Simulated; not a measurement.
Gas-phase electronic energies from the program, PBE0-D4/def2-TZVP geometries. CCSD(T)/CBS adds triple-zeta CCSD(T) − MP2 to the extrapolated MP2 energy (def2 sets, frozen cores). Functionals use def2-TZVPP. B3LYP here is the variant with VWN-RPA as its local correlation; programs differ in this. Each species was taken in one conformer, which may not be the lowest.

`C=CC(=C)F` → `CC1(F)C=C1`  (isomerisation)

`C=CC(=C)F`:

Cartesian coordinates in Å:
```
C 1.393 0.053 -1.191
C 0.654 -0.326 -0.152
C -0.622 0.264 0.198
C -1.392 -0.081 1.223
F -1.020 1.251 -0.620
H 2.340 -0.426 -1.405
H 1.071 0.849 -1.851
H 0.985 -1.125 0.503
H -2.333 0.417 1.409
H -1.077 -0.875 1.885
```

`CC1(F)C=C1`:

```xyz
10

C     0.891    0.616    0.720
C    -0.267   -0.203    0.240
F    -0.929   -0.728    1.354
C    -0.329   -1.001   -0.984
C    -1.091    0.052   -0.941
H     1.579   -0.002    1.303
H     0.543    1.429    1.361
H     1.432    1.042   -0.125
H     0.008   -1.876   -1.516
H    -1.837    0.673   -1.411
```

```csv
level,ΔE (kcal/mol)
B3LYP-D4,30.7
ωB97X-V,23.9
B2PLYP,29.3
BLYP,32.2
r2SCAN,27.8
B3LYP,30.7
RPA@PBE/def2-TZVPP,28.0
CCSD/def2-SVP,27.2
```

(1) What does CCSD(T)/CBS give? (An estimate is asked.)

(2) What do rigid-rotor, harmonic-oscillator terms from PBE0-D4/def2-TZVP frequencies (298.15 K, 1 bar) make of the CCSD(T)/CBS value? (Estimate.)

Largest T1 diagnostic among the species: 0.012.

Results:

(1) The program gave: +27.7 kcal/mol. The listed levels differ from it by 3.0, -3.8, 1.6, 4.5, 0.1, 3.0, 0.3, -0.5 kcal/mol.

(2) Computed: ΔZPE = -0.7 kcal/mol, ΔH = +27.0 kcal/mol, ΔS = -3 J/(mol·K), ΔG = +27.2 kcal/mol.

Leaving LDA and LC-ωPBE aside and taking each functional with its dispersion term where it has one, the values, not all of them listed here, spread over 8.3 kcal/mol, from ωB97X-V to BLYP-D4. LDA lies −2.1 kcal/mol from PBE without D4. From PBE to PBE0 (25 % exact exchange), in def2-TZVPP and without D4, ΔE moves by −1.3 kcal/mol.

CCSD(T)/CBS has its own doubt, a few kJ/mol and more with outer-core shells, so smaller differences from it don't rank the levels.

Wall-clock times of runs on species here (10 atoms): BLYP-D4/def2-TZVPP single point (2 runs), 1.5 to 2.9 s each; PBE0-D4/def2-TZVPP single point (2 runs), 1.9 to 4 s each; B3LYP-D4/def2-TZVPP single point (2 runs), 2.9 to 7 s each; wB97X-V/def2-TZVPP single point (2 runs), 5.5 to 11 s each; PBE0-D4/def2-TZVP relaxation (2 runs), 15 to 30 s each; PBE0-D4/def2-TZVP vibrational analysis (2 runs), 92 s to 3.4 min each. They ran on 2 to 4 threads of Arm Neoverse V1. The hosts were shared, so the times are rough. The program was a development build.
